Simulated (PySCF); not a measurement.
Gas-phase reaction: 2 AlH + 3 O2 + 2 H2 = 2 Al(OH)3

Method: PySCF energies (xtb for GFN2) plus ideal-gas RRHO corrections (1 bar). † marks an energy on the PBE0/def2-TZVP geometry and frequencies; other levels use their own. MP2 and CCSD(T) freeze the core. 6-31G* has spherical d functions here. Open shells (unrestricted): O2 (multiplicity 3); the rest are closed-shell singlets. GFN2 has no spin-polarisation term. B3LYP is the form with VWN-RPA correlation. Al(OH)3: computed as isolated molecules; such fragments, hydroxides, amides, oligomers or adducts are transient or little studied in the gas. MP2 isn't extrapolated to the basis-set limit; its ΔH°(298 K) is -2346.9 kJ in def2-SVP and -2546.4 kJ in def2-TZVPP. CCSD(T) isn't extrapolated to the basis-set limit; its ΔH°(298 K) is -2225.9 kJ in def2-SVP and -2410.1 kJ in def2-TZVPP. The harmonic model lacks anharmonicity and excited electronic states, which grow with temperature; levels with a mode under 35 cm⁻¹ are left out.

```
level               ΔE electronic, kJ  ΔH°(298 K), kJ  ΔS°(298 K), J/K  ΔG°(1000 K), kJ
------------------  -----------------  --------------  ---------------  ---------------
B3LYP/6-31G*                    -2183           -2096             -642            -1458
CCSD(T)/def2-SVP†               -2316           -2226             -643            -1588
GFN2-xTB                        -3391           -3302             -636            -2675
MP2/def2-TZVPP†                 -2637           -2546             -643            -1908
PBE/def2-TZVP†                  -2320           -2230             -643            -1592
PBE0/def2-QZVP†                 -2444           -2354             -643            -1716
PBE0/def2-TZVP                  -2399           -2308             -643            -1671
r2SCAN/def2-TZVP†               -2438           -2347             -643            -1709
ωB97M-V/def2-TZVP†              -2468           -2378             -643            -1740
ωB97X-V/def2-TZVP†              -2426           -2336             -643            -1698
```
ΔH° is lowest at GFN2-xTB and highest at B3LYP/6-31G*. No reference value is set beside these.
